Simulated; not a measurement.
Rock-salt MgSe was calculated with LDA (plane waves, PAW).

Numerical settings: plane-wave cutoff 520 eV, 12×12×12 k mesh, perturbation theory, scalar-relativistic PAW data made under PBE.

Cell (measured lattice):

```
CELL_PARAMETERS angstrom
      0.00000     2.73000     2.73000
      2.73000     0.00000     2.73000
      2.73000     2.73000     0.00000
ATOMIC_POSITIONS crystal
  Mg 0.00000 0.00000 0.00000
  Se 0.50000 0.50000 0.50000
```

### Question
Predict the zone-centre TO phonon frequency and LO(Γ) frequency.

### Answer

- zone-centre TO phonon frequency = 174 cm⁻¹
- LO(Γ) frequency = 298 cm⁻¹

Note: the cell isn't this level's own, so it is under some stress, which shifts stiffness and frequencies.
